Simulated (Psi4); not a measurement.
# BLYP/def2-TZVP run of CH3BO (Borane carbonyl)

What is the vertical ionisation energy of CH3BO (Borane carbonyl) at BLYP/def2-TZVP? 

The calculation is run with Psi4 1.11.

3 further runs of the same task are left out: 2 that didn't finish, 1 set aside as unsound or not needed. Runs told in other sessions of the task aren't counted.

## Step 1: Starting point

CH3BO: 6 atoms, total charge 0, spin state singlet. SMILES: `[BH3-]C#[O+]`. Geometry: relaxed at PBE0-D4/def2-TZVP.

Bond lengths: B1–C2 1.512 Å, C2–O3 1.127 Å, B1–H4 1.209 Å, B1–H5 1.209 Å, B1–H6 1.209 Å. Angles: B1–C2–O3 179.9°, C2–B1–H4 104.6°, C2–B1–H5 104.5°, C2–B1–H6 104.5°, H4–B1–H5 113.9°, H4–B1–H6 113.9°, H5–B1–H6 113.9°.

## Step 2: A single-point energy at BLYP/def2-TZVP

Input file ch3bo.json:

```json
{
 "schema_name": "qcschema_input",
 "schema_version": 1,
 "molecule": {
  "schema_name": "qcschema_molecule",
  "schema_version": 2,
  "symbols": ["B", "C", "O", "H", "H", "H"],
  "geometry": [-0.51997704, 0.79317475, -0.37777515, 0.93386486, -1.42802824, 0.67888411, 2.01883221, -3.08240787, 1.46703219, -2.715801, 0.22999857, -0.09509102, 0.13141155, 0.91674394, -2.56398041, 0.15166942, 2.57048106, 0.89093028],
  "molecular_charge": 0,
  "molecular_multiplicity": 1,
  "fix_symmetry": "c1"
 },
 "driver": "energy",
 "model": {
  "method": "blyp",
  "basis": "def2-TZVP"
 },
 "keywords": {
  "puream": true,
  "e_convergence": 1e-09,
  "d_convergence": 1e-08,
  "scf_type": "pk",
  "dft_radial_points": 99,
  "dft_spherical_points": 590
 }
}
```

Launch:

```
psi4 --qcschema ch3bo.json -n 1 --memory 2200MB
```

stdout:

```text
[...]
  Running in c1 symmetry.
[...]
  Nuclear repulsion =   56.830250529776492
[...]
  Multiplicity = 1
[...]
  Nalpha       = 11
  Nbeta        = 11
[...]
    Number of basis functions: 111
[...]
   @RKS iter   1:  -139.69069694523401   -2.83680e-01   6.43928e-03 DIIS/ADIIS
[...]
   @RKS iter  11:  -139.98865836672294   -2.87059e-12   8.10391e-09 DIIS
[...]
    Orbital Energies [Eh]
    ---------------------
    Doubly Occupied:
       1A    -18.898298     2A    -10.061072     3A     -6.492393
       4A     -1.093679     5A     -0.588555     6A     -0.501030
       7A     -0.457223     8A     -0.457221     9A     -0.353040
      10A     -0.300905    11A     -0.300898
[...]
  @RKS Final Energy:  -139.98865836672294
   => Energetics <=
    Nuclear Repulsion Energy =             56.8302505297764924
    One-Electron Energy =                -300.8912170622738813
    Two-Electron Energy =                 123.1570285694157008
    DFT Exchange-Correlation Energy =     -19.0847204036412457
    Empirical Dispersion Energy =           0.0000000000000000
    VV10 Nonlocal Energy =                  0.0000000000000000
    Total Energy =                       -139.9886583667229445
[...]
 Multipole Moments:
 ------------------------------------------------------------------------------------
     Multipole            Electronic (a.u.)      Nuclear  (a.u.)        Total (a.u.)
 ------------------------------------------------------------------------------------
 L = 1.  Multiply by 2.5417464519 to convert [e a0] to [Debye]
 Dipole X            :          2.0278790           -1.7680871            0.2597919
 Dipole Y            :         -3.0992761            2.7021024           -0.3971737
 Dipole Z            :          1.4739718           -1.2851222            0.1888496
 Magnitude           :                                                    0.5107866
[...]
```

The result, in JSON:

```text
{
 "driver": "energy",
 "model": {
  "method": "blyp",
  "basis": "def2-TZVP"
 },
 "success": true,
 "return_result": -139.98865836672294,
 "properties": {
  "calcinfo_nbasis": 111,
  "calcinfo_nmo": 111,
  "calcinfo_nalpha": 11,
  "calcinfo_nbeta": 11,
  "calcinfo_natom": 6,
  "nuclear_repulsion_energy": 56.83025052977649,
  "return_energy": -139.98865836672294,
  "scf_one_electron_energy": -300.8912170622739,
  "scf_two_electron_energy": 123.1570285694157,
  "scf_xc_energy": -19.084720403641246,
  "scf_dipole_moment": [0.2597919335025929, -0.3971736883449193, 0.1888495591651378],
  "scf_total_energy": -139.98865836672294,
  "scf_iterations": 11
 }
}
```

It took 11 s on 1 thread of Intel Xeon 6975P-C (Granite Rapids), shared host; peak memory 0.83 GiB.

## Step 3: The doublet cation: energy and gradient at UBLYP/def2-TZVP

Input file ch3bo.xyz:

```xyz
6
CH3BO
B     -0.275160     0.419730    -0.199910
C      0.494180    -0.755680     0.359250
O      1.068320    -1.631140     0.776320
H     -1.437140     0.121710    -0.050320
H      0.069540     0.485120    -1.356800
H      0.080260     1.360240     0.471460
```

Input file job.py:

```python
import psi4

psi4.set_memory(2200000000)
psi4.set_num_threads(1)
psi4.set_output_file('psi4.out', False)

with open('ch3bo.xyz') as f:
    atoms = ''.join(f.readlines()[2:])
mol = psi4.geometry('1 2\n' + atoms + 'symmetry c1\nno_reorient\nno_com')

options = {'basis': 'def2-TZVP', 'reference': 'uks', 'puream': True, 'e_convergence': 1e-09, 'd_convergence': 1e-08, 'scf_type': 'pk', 'dft_radial_points': 99, 'dft_spherical_points': 590, 'maxiter': 100}
psi4.set_options(options)

e_tot = psi4.gradient('blyp')
print('gradient / Eh bohr^-1')
print(e_tot.np.round(6))
for k, v in sorted(psi4.core.scalar_variables().items()):
    print(f'{k:45s} {v:18.10f}')
```

Launch:

```
python job.py
```

psi4.out, cut to the lines that bear on the results:

```text
[...]
  Running in c1 symmetry.
[...]
  Nuclear repulsion =   56.830250486033535
[...]
  Multiplicity = 2
[...]
  Nalpha       = 11
  Nbeta        = 10
[...]
    Number of basis functions: 111
[...]
   @UKS iter   1:  -139.39956867062730    7.44789e-03   4.56585e-03 ADIIS/DIIS
[...]
   @UKS iter  38:  -139.55041539812507   -4.22062e-11   9.42751e-09 DIIS
[...]
   @S^2 Observed:                7.555242286E-01
[...]
  @UKS Final Energy:  -139.55041539812507
   => Energetics <=
    Nuclear Repulsion Energy =             56.8302504860335347
    One-Electron Energy =                -294.7500338958708994
    Two-Electron Energy =                 117.1314703594998576
    DFT Exchange-Correlation Energy =     -18.7621023477875681
    Empirical Dispersion Energy =           0.0000000000000000
    VV10 Nonlocal Energy =                  0.0000000000000000
    Total Energy =                       -139.5504153981250681
  UHF NO Occupations:
  HONO-2 :    9  A 1.9992729
  HONO-1 :   10  A 1.9984097
[...]
 Multipole Moments:
 ------------------------------------------------------------------------------------
     Multipole            Electronic (a.u.)      Nuclear  (a.u.)        Total (a.u.)
 ------------------------------------------------------------------------------------
 L = 1.  Multiply by 2.5417464519 to convert [e a0] to [Debye]
 Dipole X            :        -16.7177712           16.7212416            0.0034705
 Dipole Y            :         25.2358337          -25.5443351           -0.3085014
 Dipole Z            :        -12.0047369           12.1525453            0.1478083
 Magnitude           :                                                    0.3421001
[...]
  -Total Gradient:
     Atom            X                  Y                   Z
    ------   -----------------  -----------------  -----------------
       1       -0.062389180389    -0.007758301085     0.004101452757
       2       -0.018478221628     0.012665616535    -0.005948235209
       3       -0.003652496131     0.007029706093    -0.003345167531
       4        0.043930633775    -0.014242280107     0.006548680988
       5        0.020406700993     0.011450887058     0.020794684231
       6        0.020182525212    -0.009145638082    -0.022151427795
[...]
```

The script printed:

```text
gradient / Eh bohr^-1
[[-0.062389 -0.007758  0.004101]
 [-0.018478  0.012666 -0.005948]
 [-0.003652  0.00703  -0.003345]
 [ 0.043931 -0.014242  0.006549]
 [ 0.020407  0.011451  0.020795]
 [ 0.020183 -0.009146 -0.022151]]
CURRENT ENERGY                                   -139.5504153981
CURRENT REFERENCE ENERGY                         -139.5504153981
DD SOLVATION ENERGY                                 0.0000000000
DFT FUNCTIONAL TOTAL ENERGY                      -139.5504153981
DFT TOTAL ENERGY                                 -139.5504153981
DFT VV10 ENERGY                                     0.0000000000
DFT XC ENERGY                                     -18.7621023478
GRID ELECTRONS ALPHA                               11.0000000170
GRID ELECTRONS BETA                                10.0000000194
GRID ELECTRONS TOTAL                               21.0000000364
NUCLEAR REPULSION ENERGY                           56.8302504860
ONE-ELECTRON ENERGY                              -294.7500338959
PCM POLARIZATION ENERGY                             0.0000000000
PE ENERGY                                           0.0000000000
SCF ITERATION ENERGY                             -139.5504153981
SCF ITERATIONS                                     38.0000000000
SCF TOTAL ENERGY                                 -139.5504153981
TWO-ELECTRON ENERGY                               117.1314703595
XC GRID RADIAL POINTS                              99.0000000000
XC GRID SPHERICAL POINTS                          590.0000000000
XC GRID TOTAL POINTS                           336729.0000000000
```

Run time: 52 s. Hardware: 1 thread of Intel Xeon 6975P-C (Granite Rapids), shared host; peak memory 0.82 GiB.

## Step 4: Summary of results

Level: BLYP/def2-TZVP.

| quantity | value |
| --- | --- |
| singlet CH3BO: total energy | -139.98866 Eh |
| singlet CH3BO: dipole moment | 1.30 D |
| singlet CH3BO: HOMO energy | -8.19 eV |
| singlet CH3BO: LUMO energy | -2.34 eV |
| singlet CH3BO: HOMO–LUMO gap | 5.85 eV |
| doublet cation: total energy | -139.55042 Eh |
| doublet cation: HOMO energy (highest over α and β) | -15.72 eV |
| doublet cation: LUMO energy (lowest over α and β) | -15.65 eV |
| doublet cation: ⟨S²⟩ | 0.756 |
| doublet cation: largest force on an atom | 3.240 eV/Å |
| vertical ionisation energy (to the doublet cation) | 11.925 eV |

What this shows: The vertical ionisation energy comes to 11.93 eV (1151 kJ/mol). −ε(HOMO) before ionisation, 8.19 eV, is 3.74 eV below this ionisation energy.
